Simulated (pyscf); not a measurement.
**Concerted two-bond exchange: H₂P–PH₂ (SMILES PP) + SiH₂ (SMILES [SiH2]) [singlet] → HP=PH (SMILES P=P) + SiH₄ (SMILES [SiH4])**

Gas phase, singlet surface, charge 0. Bonds broken: P1–H3, P2–H5. Bonds formed: H3–Si7, H5–Si7. Structures and frequencies: ωB97X-D3(BJ)/def2-SVP in PySCF. MP2 and CC: frozen core, UHF for open shells. ΔMP2 is the change of the MP2 total energy from the triple- to the quadruple-zeta basis.

Transition state (Å):

```xyz
9

P      0.6322     1.5978    -0.0394
P      1.2178    -0.4078    -0.3449
H     -1.0222     1.1375     0.2442
H      0.2102     1.7916    -1.3876
H     -0.2906    -0.9591    -0.0621
H      1.6569    -0.6184     0.9938
Si    -1.7061    -0.2239     0.9439
H     -0.9349    -0.1925     2.2417
H     -3.1396    -0.2369     1.4610
```

One imaginary mode, 1065i cm⁻¹; descent along it reached the two sides named, in the forms told below.

```csv
bond,change,reactant side (Å),saddle,product side
P1–H3,breaks,1.511,1.740,3.4
P2–H5,breaks,1.423,1.631,3.2
H3–Si7,forms,1.764,1.677,1.490
H5–Si7,forms,3.6,1.886,1.491
```

Electronic energies relative to the separated reactants (kcal/mol):

```csv
level,barrier,reaction energy,reverse barrier
ωB97X-D3(BJ)/def2-TZVP,5.4,-32.7,38.1
PBE/def2-TZVP,-7.5,-34.0,26.5
r²SCAN/def2-TZVP,-6.7,-36.8,30.2
B3LYP-D3(BJ)/def2-TZVP,0.4,-33.3,33.7
PBE0-D3(BJ)/def2-TZVP,-3.5,-32.9,29.4
M06-2X/def2-TZVP,5.3,-32.4,37.6
ωB97M-D3(BJ)/def2-TZVP,8.2,-30.9,39.1
HF/def2-TZVP,33.9,-30.2,64.1
MP2/def2-QZVPP,-2.2,-38.3,36.1
CCSD/def2-TZVPP,12.7,-32.1,44.8
CCSD(T)/def2-TZVPP,6.2,-34.2,40.4
CCSD(T)/def2-TZVPP + ΔMP2(QZVPP),5.0,-35.1,40.1
```

With CCSD(T)/def2-TZVPP + ΔMP2(QZVPP) energies and thermal terms (ideal gas, 1 atm, RRHO with modes under 100 cm⁻¹ raised to 100, one conformer, R ln 2 for chiral ones without a mode under 150 cm⁻¹), in kcal/mol:

| T (K) | ΔH‡ | ΔG‡ | ΔH | ΔG |
|---|---|---|---|---|
| 298 | 3.3 | 14.4 | -34.3 | -32.4 |
| 600 | 3.7 | 25.6 | -34.7 | -30.3 |
| 900 | 4.6 | 36.4 | -34.8 | -28.1 |
| 1200 | 5.6 | 46.8 | -34.9 | -25.8 |

On the reactant side the descent ends in an adduct with a H–Si contact, 11.5 kcal/mol under the separated species and 16.9 kcal/mol under the saddle at ωB97X-D3(BJ)/def2-TZVP. At PBE, r²SCAN, PBE0-D3(BJ), MP2 the saddle lies under the separated reactants, which points to a path from their complex (located at ωB97X-D3(BJ) alone). What is counted as formed (H–Si) is already present as a longer contact in the reactant adduct; forming that adduct is a step of its own. The same reactants have a lower exit, to H₃Si–PH–PH₂ (barrier -6.3 kcal/mol at ωB97M-D3(BJ)/def2-TZVP, against +8.2 kcal/mol here). One saddle was located; it need not be the lowest between these sides. The CCSD(T) − MP2 part came from the unnamed code, without density fitting, on the same reference.
